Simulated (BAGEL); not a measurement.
# singlet BNH2F+ at 6 levels

Aim: a comparison of 6 runs (HF/6-31G*, HF/def2-TZVP, B3LYP/6-31G*, B3LYP/def2-TZVP, PBE0/def2-TZVP, RI-MP2/def2-TZVP) of singlet BNH2F+. 

Program for the calculation: BAGEL 1.2.2.

1 further run of the same task is left out (set aside as unsound or not needed).

## Step 1: The system as given

BNH2F+: 5 atoms, total charge +1, spin state singlet. SMILES of the parent species: `N[B]F`. The shape is that of a PBE0-D4/def2-TZVP optimisation. This is one conformer, not always the lowest. That shape belongs to the parent species and isn't relaxed for this state.

Bond lengths: N1–B2 1.384 Å, B2–F3 1.324 Å, N1–H4 1.003 Å, N1–H5 1.010 Å. Angles: N1–B2–F3 122.6°, B2–N1–H4 122.5°, B2–N1–H5 122.8°, H4–N1–H5 114.7°.

## Step 2: The energy at HF/6-31G(d) (density fitting with qzvpp-jkfit, spherical functions) (run 1)

Contents of hf.json:

```json
{ "bagel": [

{
  "title": "molecule",
  "basis": "6-31gs.json",
  "df_basis": "qzvpp-jkfit",
  "angstrom": "true",
  "geometry": [
    { "atom": "N", "xyz": [      -0.315200,       0.284600,      -0.298300 ] },
    { "atom": "B", "xyz": [       0.256800,      -0.904700,       0.119300 ] },
    { "atom": "F", "xyz": [       1.186500,      -0.957100,       1.060600 ] },
    { "atom": "H", "xyz": [      -1.019600,       0.322000,      -1.012000 ] },
    { "atom": "H", "xyz": [      -0.058500,       1.181700,       0.088900 ] }
  ]
},

{ "title": "hf", "charge": 1 },

{ "title": "print", "file": "orbitals.molden", "orbitals": "true" }

]}
```

The basis set 6-31G* is read from a file made from the Basis Set Exchange's data (not shown).

The run is started by

```sh
BAGEL_NUM_THREADS=1 BAGEL hf.json > hf.out
```

Log:

```text
* using 1 threads per process

  ===============================================================
  ===============================================================

  *** Geometry ***

  { "atom" : "N", "xyz" : [     -0.595642,      0.537816,     -0.563705 ] },
  { "atom" : "B", "xyz" : [      0.485282,     -1.709635,      0.225444 ] },
  { "atom" : "F", "xyz" : [      2.242160,     -1.808657,      2.004244 ] },
  { "atom" : "H", "xyz" : [     -1.926765,      0.608492,     -1.912403 ] },
  { "atom" : "H", "xyz" : [     -0.110549,      2.233089,      0.167997 ] },

  Number of auxiliary basis functions:      265

  Since a DF basis is specified, we compute 2- and 3-index integrals:
    o Being stored without compression. Storage requirement is 0.004 GB

  Number of basis functions:       46
  Number of electrons      :       23

    * METHOD: MOLECULE                             0.06

  *** RHF ***

  === Nuclear Repulsion ===
    58.8227885921

      * DIIS with orbital gradients will be used.

  === RHF iteration (6-31gs.json) ===
      0       -179.28398059          0.03396512           0.01
      1       -179.39974009          0.02181268           0.01
      2       -179.45691374          0.00250252           0.01
      3       -179.45819319          0.00091379           0.01
      4       -179.45836704          0.00037086           0.01
      5       -179.45840723          0.00009722           0.01
      6       -179.45841187          0.00001848           0.01
      7       -179.45841200          0.00000346           0.00
      8       -179.45841201          0.00000136           0.00
      9       -179.45841201          0.00000060           0.01
     10       -179.45841201          0.00000020           0.01
     11       -179.45841201          0.00000007           0.01
     12       -179.45841201          0.00000002           0.01
     13       -179.45841201          0.00000001           0.01
    * SCF iteration converged.

    * Permanent dipole moment:
           (    1.032277,     0.285337,     1.093231) a.u.

    * METHOD: HF                                   0.18

    * METHOD: PRINT                                0.00

  ===============================================================
```

Run time: 0.43 s. Hardware: 1 thread of Intel Xeon 6975P-C (Granite Rapids), shared host; peak memory 0.079 GiB.

## Step 3: The energy at HF/def2-TZVP (density fitting with qzvpp-jkfit) (run 2)

Contents of hf.json:

```json
{ "bagel" : [

{
  "title" : "molecule",
  "basis" : "def2-tzvp.json",
  "df_basis" : "qzvpp-jkfit",
  "angstrom" : true,
  "geometry" : [
    { "atom" : "N", "xyz" : [      -0.315200,       0.284600,      -0.298300 ] },
    { "atom" : "B", "xyz" : [       0.256800,      -0.904700,       0.119300 ] },
    { "atom" : "F", "xyz" : [       1.186500,      -0.957100,       1.060600 ] },
    { "atom" : "H", "xyz" : [      -1.019600,       0.322000,      -1.012000 ] },
    { "atom" : "H", "xyz" : [      -0.058500,       1.181700,       0.088900 ] }
  ]
},

{ "title" : "hf", "charge" : 1 },

{ "title" : "print", "file" : "orbitals.molden", "orbitals" : true }

]}
```

The basis set def2-TZVP is read from a file made from the Basis Set Exchange's data (not shown).

The run is started by

```sh
BAGEL_NUM_THREADS=1 BAGEL hf.json > hf.out
```

Log:

```text
* using 1 threads per process

  ===============================================================
  ===============================================================

  *** Geometry ***

  { "atom" : "N", "xyz" : [     -0.595642,      0.537816,     -0.563705 ] },
  { "atom" : "B", "xyz" : [      0.485282,     -1.709635,      0.225444 ] },
  { "atom" : "F", "xyz" : [      2.242160,     -1.808657,      2.004244 ] },
  { "atom" : "H", "xyz" : [     -1.926765,      0.608492,     -1.912403 ] },
  { "atom" : "H", "xyz" : [     -0.110549,      2.233089,      0.167997 ] },

  Number of auxiliary basis functions:      265

  Since a DF basis is specified, we compute 2- and 3-index integrals:
    o Being stored without compression. Storage requirement is 0.023 GB

  Number of basis functions:      105
  Number of electrons      :       23

    * METHOD: MOLECULE                             0.10

  *** RHF ***

  === Nuclear Repulsion ===
    58.8227885921

      * DIIS with orbital gradients will be used.

  === RHF iteration (def2-tzvp.json) ===
      0       -179.31415869          0.02568409           0.03
      1       -179.45490154          0.01758167           0.02
      2       -179.53928969          0.00188201           0.02
      3       -179.54084190          0.00078958           0.02
      4       -179.54111422          0.00027245           0.02
      5       -179.54116208          0.00008335           0.03
      6       -179.54116951          0.00002713           0.02
      7       -179.54117017          0.00000510           0.02
      8       -179.54117019          0.00000118           0.03
      9       -179.54117019          0.00000052           0.03
     10       -179.54117019          0.00000021           0.02
     11       -179.54117019          0.00000007           0.02
     12       -179.54117019          0.00000003           0.03
     13       -179.54117019          0.00000001           0.03
    * SCF iteration converged.

    * Permanent dipole moment:
           (    1.031728,     0.271361,     1.090708) a.u.

    * METHOD: HF                                   0.48

    * METHOD: PRINT                                0.01

  ===============================================================
```

Run time: 0.8 s. Hardware: 1 thread of Intel Xeon 6975P-C (Granite Rapids), shared host; peak memory 0.083 GiB.

Runs 3 to 4 aren't shown in full; the table further down has their settings and results.

## Step 4: The energy at PBE0/def2-TZVP (density fitting with qzvpp-jkfit) (run 5)

Contents of job.json:

```json
{ "bagel": [

{
  "title": "molecule",
  "basis": "def2-tzvp.json",
  "df_basis": "qzvpp-jkfit",
  "angstrom": true,
  "geometry": [
    { "atom": "N", "xyz": [      -0.315200,       0.284600,      -0.298300 ] },
    { "atom": "B", "xyz": [       0.256800,      -0.904700,       0.119300 ] },
    { "atom": "F", "xyz": [       1.186500,      -0.957100,       1.060600 ] },
    { "atom": "H", "xyz": [      -1.019600,       0.322000,      -1.012000 ] },
    { "atom": "H", "xyz": [      -0.058500,       1.181700,       0.088900 ] }
  ]
},

{
  "title": "ks",
  "xc_func": "pbe0",
  "charge": 1
},

{
  "title": "print",
  "file": "orbitals.molden",
  "orbitals": true
}

]}
```

The basis set def2-TZVP is read from a file made from the Basis Set Exchange's data (not shown).

The run is started by

```sh
BAGEL_NUM_THREADS=1 BAGEL job.json > job.out
```

Log:

```text
* using 1 threads per process

  ===============================================================
  ===============================================================

  *** Geometry ***

  { "atom" : "N", "xyz" : [     -0.595642,      0.537816,     -0.563705 ] },
  { "atom" : "B", "xyz" : [      0.485282,     -1.709635,      0.225444 ] },
  { "atom" : "F", "xyz" : [      2.242160,     -1.808657,      2.004244 ] },
  { "atom" : "H", "xyz" : [     -1.926765,      0.608492,     -1.912403 ] },
  { "atom" : "H", "xyz" : [     -0.110549,      2.233089,      0.167997 ] },

  Number of auxiliary basis functions:      265

  Since a DF basis is specified, we compute 2- and 3-index integrals:
    o Being stored without compression. Storage requirement is 0.023 GB

  Number of basis functions:      105
  Number of electrons      :       23

    * METHOD: MOLECULE                             0.12

  *** Kohn-Sham DFT ***

    * Removing 7575 points whose weight is below 1.00e-10
    * Grid points: 66955

  === Nuclear Repulsion ===
    58.8227885921

       - DIIS with orbital gradients will be used.

  === KS iteration (pbe0 / def2-tzvp.json) ===
      0       -156.71065284          0.18982633           0.22
      1       -157.06403553          0.18621713           0.24
      2       -168.81152985          0.15283460           0.24
      3       -179.65495340          0.04055728           0.23
      4       -179.62040380          0.04782578           0.26
      5       -180.22001255          0.00666631           0.25
      6       -180.23192857          0.00149838           0.26
      7       -180.23240827          0.00023442           0.24
      8       -180.23242424          0.00006122           0.26
      9       -180.23242538          0.00001008           0.26
     10       -180.23242540          0.00000539           0.25
     11       -180.23242541          0.00000101           0.27
     12       -180.23242541          0.00000042           0.24
     13       -180.23242541          0.00000020           0.26
     14       -180.23242541          0.00000005           0.24
     15       -180.23242541          0.00000001           0.25
    * SCF iteration converged.

    * Permanent dipole moment:
           (    0.951169,     0.110976,     0.986112) a.u.

    * METHOD: KS                                   4.34

    * METHOD: PRINT                                0.02

  ===============================================================
```

Wall time 4.8 s (1 thread of Intel Xeon 6975P-C (Granite Rapids), shared host); peak memory 0.33 GiB.

## Step 5: A single-point energy at RI-MP2/def2-TZVP (density fitting with qzvpp-jkfit) (run 6)

Contents of calc.json:

```json
{ "bagel": [

{
  "title": "molecule",
  "basis": "def2-tzvp.json",
  "df_basis": "qzvpp-jkfit",
  "angstrom": "true",
  "geometry": [
    { "atom": "N", "xyz": [      -0.315200,       0.284600,      -0.298300 ] },
    { "atom": "B", "xyz": [       0.256800,      -0.904700,       0.119300 ] },
    { "atom": "F", "xyz": [       1.186500,      -0.957100,       1.060600 ] },
    { "atom": "H", "xyz": [      -1.019600,       0.322000,      -1.012000 ] },
    { "atom": "H", "xyz": [      -0.058500,       1.181700,       0.088900 ] }
  ]
},

{ "title": "hf", "charge": 1 },

{ "title": "mp2", "charge": 1, "ncore": 3 }

]}
```

The basis set def2-TZVP is read from a file made from the Basis Set Exchange's data (not shown).

The run is started by

```sh
BAGEL_NUM_THREADS=1 BAGEL calc.json > calc.out
```

Log:

```text
* using 1 threads per process

  ===============================================================
  ===============================================================

  *** Geometry ***

  { "atom" : "N", "xyz" : [     -0.595642,      0.537816,     -0.563705 ] },
  { "atom" : "B", "xyz" : [      0.485282,     -1.709635,      0.225444 ] },
  { "atom" : "F", "xyz" : [      2.242160,     -1.808657,      2.004244 ] },
  { "atom" : "H", "xyz" : [     -1.926765,      0.608492,     -1.912403 ] },
  { "atom" : "H", "xyz" : [     -0.110549,      2.233089,      0.167997 ] },

  Number of auxiliary basis functions:      265

  Since a DF basis is specified, we compute 2- and 3-index integrals:
    o Being stored without compression. Storage requirement is 0.023 GB

  Number of basis functions:      105
  Number of electrons      :       23

    * METHOD: MOLECULE                             0.09

  *** RHF ***

  === Nuclear Repulsion ===
    58.8227885921

      * DIIS with orbital gradients will be used.

  === RHF iteration (def2-tzvp.json) ===
      0       -179.31415869          0.02568409           0.02
      1       -179.45490154          0.01758167           0.02
      2       -179.53928969          0.00188201           0.02
      3       -179.54084190          0.00078958           0.02
      4       -179.54111422          0.00027245           0.02
      5       -179.54116208          0.00008335           0.02
      6       -179.54116951          0.00002713           0.02
      7       -179.54117017          0.00000510           0.02
      8       -179.54117019          0.00000118           0.02
      9       -179.54117019          0.00000052           0.02
     10       -179.54117019          0.00000021           0.02
     11       -179.54117019          0.00000007           0.02
     12       -179.54117019          0.00000003           0.02
     13       -179.54117019          0.00000001           0.02
    * SCF iteration converged.

    * Permanent dipole moment:
           (    1.031728,     0.271361,     1.090708) a.u.

    * METHOD: HF                                   0.41

  *** RHF ***

  === Nuclear Repulsion ===
    58.8227885921

      * DIIS with orbital gradients will be used.

  === RHF iteration (def2-tzvp.json) ===
      0       -179.54117019          0.00000000           0.02
    * SCF iteration converged.

    * Permanent dipole moment:
           (    1.031728,     0.271361,     1.090708) a.u.

  === DF-MP2 calculation ===

    * freezing 3 orbitals
    * 3-index integral transformation done
    * assembly done

      MP2 correlation energy:   -0.5299768284      0.02

      MP2 total energy:       -180.0711470217

    * METHOD: MP2                                  0.07

  ===============================================================
```

It took 0.73 s on 1 thread of Intel Xeon 6975P-C (Granite Rapids), shared host; peak memory 0.084 GiB.

## Step 6: The series

```tsv
run	level	frozen core orbitals	energy (Eh)	HOMO energy (eV)	LUMO energy (eV)	HOMO–LUMO gap (eV)	wall time
1	HF/6-31G* (density fitting with qzvpp-jkfit, spherical functions)	–	-179.458412	-19.66	-7.43	12.23	0.43 s
2	HF/def2-TZVP (density fitting with qzvpp-jkfit)	–	-179.541170	-19.76	-7.62	12.15	0.8 s
3	B3LYP/6-31G* (density fitting with qzvpp-jkfit, spherical functions)	–	-180.348336	-15.80	-11.52	4.27	2.3 s
4	B3LYP/def2-TZVP (density fitting with qzvpp-jkfit)	–	-180.434253	-16.01	-11.68	4.34	5.1 s
5	PBE0/def2-TZVP (density fitting with qzvpp-jkfit)	–	-180.232425	-16.27	-11.30	4.97	4.8 s
6	RI-MP2/def2-TZVP (density fitting with qzvpp-jkfit)	3	-180.071147	–	–	–	0.73 s
```

## Step 7: Outcome

```
                                          quantity          value
                               run 6: total energy  -180.07115 Eh
run 6: correlation energy (3 core orbitals frozen)     -530.0 mEh
```

Over runs 1, 2, 3, 4, 5 the HOMO–LUMO gap runs from 4.27 eV (B3LYP/6-31G*) to 12.23 eV (HF/6-31G*). Exact exchange widens orbital gaps. Totals of different functionals can't be ranked against each other. All runs together took 14 s, the longest 5.1 s.
